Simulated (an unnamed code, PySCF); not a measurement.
Stretching the C2–F1 bond in CF4 (SMILES FC(F)(F)F) (multiplicity 1 held, fragments rigid). Energies count from the point at 1.326 Å.
Geometry at that point (charge 0, multiplicity 1):
```xyz
5

F     -0.0509    -1.0357    -0.8265
C      0.0000     0.0000     0.0000
F     -0.1366     1.1238    -0.6906
F     -0.9800    -0.0948     0.8883
F      1.1674     0.0067     0.6288
```

R- and RO- levels are restricted; in cc, def2 and unpolarised 6-31G sets they are followed outwards from rest. Unrestricted levels (U-) break spin symmetry where that is lower. Left out are points that failed, MP2 points that dive below the minimum, coupled-cluster points behind a jump of the amplitudes or a sharp parting from full CI or MRCI, small-basis points behind a change of solution, and semi-empirical points at long bonds. Curves can end on different states.

Frozen-core correlation. Rows in 3-21G, 6-31G* carry no dispersion term and start afresh at each structure (6-31G* with six Cartesian d functions).

Codes used: unnamed code; PySCF for 3-21G rows, 6-31G* rows.

Energies in kJ/mol.

```csv
R (Å),R-HF/3-21G,R-r2SCAN/cc-pVTZ,U-r2SCAN/cc-pVTZ,R-B3LYP/6-31G*,U-CCSD/cc-pVTZ,U-CCSD(T)/cc-pVTZ
1.061,324,257,257,279,251,257
1.193,59,45,45,52,40,43
1.326,0,0,0,0,0,0
1.459,36,27,27,26,36,33
1.591,114,85,85,85,105,96
1.790,254,187,187,191,224,209
1.989,395,285,285,295,341,322
2.321,608,421,412,440,474,467
2.652,___,517,473,547,520,527
3.050,935,591,508,635,533,543
3.580,___,646,529,704,536,547
4.243,left out,677,538,left out,536,547
```

Complete the blanks.


- 2.652, R-HF/3-21G: 781
- 3.580, R-HF/3-21G: 1057

Doubts at one or more of the structures used: a restricted determinant that unrestricted orbitals would lower (R-HF/3-21G, R-r2SCAN/cc-pVTZ, R-B3LYP/6-31G*); a spin-contaminated determinant (U-r2SCAN/cc-pVTZ, U-CCSD/cc-pVTZ, U-CCSD(T)/cc-pVTZ); T1 above 0.05 (U-CCSD/cc-pVTZ, U-CCSD(T)/cc-pVTZ).
